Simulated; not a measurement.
# C₄H₄F₂: geometry at several levels

Aim: geometry at several levels, for C₄H₄F₂, with the cost of each level.

Program: an electronic-structure code. Level of theory: the levels named in each step. These are calculated values, not measurements.

### Step 1. The system as given

Bond lengths: C1–C2 1.194 Å, F3–C4 1.336 Å, C4–C5 1.321 Å, C5–F6 1.336 Å, C1–H7 1.050 Å, C2–H8 1.050 Å, C4–H9 1.079 Å, C5–H10 1.079 Å. Angles: C1–C2–H8 179.5°, C2–C1–H7 179.5°, F3–C4–C5 123.8°, F3–C4–H9 113.1°, C5–C4–H9 123.0°, C4–C5–F6 123.6°, C4–C5–H10 123.4°, F6–C5–H10 113.0°.

Coordinates:

```xyz
10

C    -1.8535   -2.1269    1.1039
C    -2.1603   -2.3281   -0.0324
F     1.8551    1.4909   -1.0982
C     0.5657    1.1441   -1.0622
C    -0.0239    0.6132   -0.0062
F     0.6065    0.3625    1.1442
H    -1.5798   -1.9428    2.1007
H    -2.4299   -2.5147   -1.0298
H     0.0468    1.3440   -1.9865
H    -1.0633    0.3242    0.0113
```

### Step 2. A rough first relaxation, PBE-D4/def2-SVP

input.yaml

```yaml
crystal:
  periodic: [false, false, false]
  atoms:
    - { symbol: C, position_ang: [-1.8535, -2.12687, 1.10393] }
    - { symbol: C, position_ang: [-2.16034, -2.32811, -0.03242] }
    - { symbol: F, position_ang: [1.85513, 1.4909, -1.09825] }
    - { symbol: C, position_ang: [0.56573, 1.14412, -1.06217] }
    - { symbol: C, position_ang: [-0.02394, 0.61319, -0.00617] }
    - { symbol: F, position_ang: [0.60654, 0.36253, 1.14422] }
    - { symbol: H, position_ang: [-1.57976, -1.94276, 2.10074] }
    - { symbol: H, position_ang: [-2.42991, -2.51465, -1.02976] }
    - { symbol: H, position_ang: [0.0468, 1.34402, -1.98649] }
    - { symbol: H, position_ang: [-1.0633, 0.32425, 0.01127] }
basis:
  gaussian: { orbitals: def2-SVP }
hamiltonian:
  xc: pbe
  dispersion: d4
relax:
  f_tol: 0.03
  max_steps: 200
```

On the command line:

```
> dft run input.yaml --threads 4 --pin off --max-ram 10240MiB --backend cpu --events-out ev --progress --plain --runs-dir out
```

Output, cut to the lines that bear on the results:

```text
Warning: RAYON_NUM_THREADS=4 ignored (pool sized by the plan → 4); use --threads N
[...]
Functional definition: PBE
[...]
1160 factors; their error is unknown
[...]
mean field -9625.02769537 eV, -353.7132437269 hartree, gradient 1.2e-5 eV, S^2 0.000000; 0 other end points of the search recorded, 0 dependent functions left out
[...]
reference -9625.02772394 eV, -353.7132447766 hartree; 23, 23 occupied and 81, 81 virtual orbitals, 1160 factors
relax step   1: F+E_penalty+E_count = -9625.16435871 eV  Δ(F+E_penalty+E_count) = +0.000e0 eV  max|allowed force component| = 1.430e0 eV/Å  Δτ_max = 0.0000 Å  (28 SCF iters, accepted)
[...]
relax step   5: F+E_penalty+E_count = -9625.30511997 eV  Δ(F+E_penalty+E_count) = -9.044e-3 eV  max|allowed force component| = 2.715e-1 eV/Å  Δτ_max = 0.1493 Å  (29 SCF iters, accepted)
[...]
relax step   9: F+E_penalty+E_count = -9625.33241011 eV  Δ(F+E_penalty+E_count) = -6.074e-3 eV  max|allowed force component| = 1.785e-1 eV/Å  Δτ_max = 0.1102 Å  (29 SCF iters, accepted)
[...]
relax step  13: F+E_penalty+E_count = -9625.34145030 eV  Δ(F+E_penalty+E_count) = -1.297e-3 eV  max|allowed force component| = 5.429e-2 eV/Å  Δτ_max = 0.0867 Å  (30 SCF iters, accepted)
[...]
relax step  17: F+E_penalty+E_count = -9625.34295307 eV  Δ(F+E_penalty+E_count) = -1.555e-4 eV  max|allowed force component| = 2.492e-2 eV/Å  Δτ_max = 0.0335 Å  (31 SCF iters, accepted)
[...]
relax step  18: F+E_penalty+E_count = -9625.34303154 eV  Δ(F+E_penalty+E_count) = -7.847e-5 eV  max|allowed force component| = 4.189e-2 eV/Å  Δτ_max = 0.0660 Å  (31 SCF iters, accepted)
[...]
relax step  19: F+E_penalty+E_count = -9625.34309938 eV  Δ(F+E_penalty+E_count) = -6.784e-5 eV  max|allowed force component| = 1.359e-2 eV/Å  Δτ_max = 0.0062 Å  (33 SCF iters, accepted)
1160 factors; their error is unknown
[...]
mean field -9625.21195311 eV, -353.7200150736 hartree, gradient 2.1e-5 eV, S^2 0.000000; 1 other end points of the search recorded, 0 dependent functions left out
[...]
reference -9625.21198202 eV, -353.7200161361 hartree; 23, 23 occupied and 81, 81 virtual orbitals, 1160 factors
Total energy: -9625.34312829 eV, -353.7248356727 hartree
Atom 0 at    -1.810293    -2.129642     0.879284 Å, force    -0.002473    -0.002061     0.000495 eV/Å
Atom 1 at    -2.710650    -2.724118     0.308672 Å, force     0.002240     0.000119     0.002543 eV/Å
Atom 2 at     1.816190     2.159894    -0.336065 Å, force    -0.009353    -0.004610    -0.004070 eV/Å
Atom 3 at     0.800398     1.496309    -0.900168 Å, force    -0.003740    -0.006857     0.005266 eV/Å
Atom 4 at     0.126517     0.514365    -0.281051 Å, force    -0.001654     0.005434    -0.013594 eV/Å
Atom 5 at     0.419417     0.112028     0.970401 Å, force    -0.000044    -0.002770     0.001771 eV/Å
Atom 6 at    -1.008833    -1.591024     1.371064 Å, force    -0.001813    -0.000211    -0.002560 eV/Å
Atom 7 at    -3.509522    -3.256930    -0.189318 Å, force     0.001639     0.002596    -0.000561 eV/Å
Atom 8 at     0.547943     1.813939    -1.924398 Å, force     0.002033    -0.000705     0.003021 eV/Å
Atom 9 at    -0.707718    -0.028201    -0.753521 Å, force     0.013166     0.009065     0.007690 eV/Å
Dipole moment:    -0.215676    -0.014970    -0.349367 e Å
```

Hardware: 4 threads of Intel Xeon at 2.50GHz (Skylake/Cascade Lake), shared host; peak memory 0.15 GiB.

Step by step:

```csv
step,energy from step 1 (eV),largest force component (eV/Å)
1,0.0000,1.4300
2,-0.1146,0.3700
3,-0.1232,0.4978
4,-0.1317,0.3228
5,-0.1408,0.2715
6,-0.1491,0.2523
7,-0.1545,0.3512
8,-0.1620,0.2418
9,-0.1681,0.1785
10,-0.1720,0.1362
11,-0.1739,0.1317
12,-0.1758,0.0682
13,-0.1771,0.0543
14,-0.1775,0.1206
15,-0.1782,0.0482
16,-0.1784,0.0473
17,-0.1786,0.0249
18,-0.1787,0.0419
19,-0.1787,0.0136
```

Step 1 is the start.

Before: Bond lengths: C1–C2 1.194 Å, F3–C4 1.336 Å, C4–C5 1.321 Å, C5–F6 1.336 Å, C1–H7 1.050 Å, C2–H8 1.050 Å, C4–H9 1.079 Å, C5–H10 1.079 Å. Angles: C1–C2–H8 179.5°, C2–C1–H7 179.5°, F3–C4–C5 123.8°, F3–C4–H9 113.1°, C5–C4–H9 123.0°, C4–C5–F6 123.6°, C4–C5–H10 123.4°, F6–C5–H10 113.0°.

After: Bond lengths: C1–C2 1.221 Å, F3–C4 1.338 Å, C4–C5 1.342 Å, C5–F6 1.347 Å, C1–H7 1.084 Å, C2–H8 1.082 Å, C4–H9 1.102 Å, C5–H10 1.102 Å. Angles: C1–C2–H8 179.5°, C2–C1–H7 179.0°, F3–C4–C5 123.3°, F3–C4–H9 115.0°, C5–C4–H9 121.6°, C4–C5–F6 122.5°, C4–C5–H10 122.9°, F6–C5–H10 114.6°.

(Continued in part 2 of 2.)
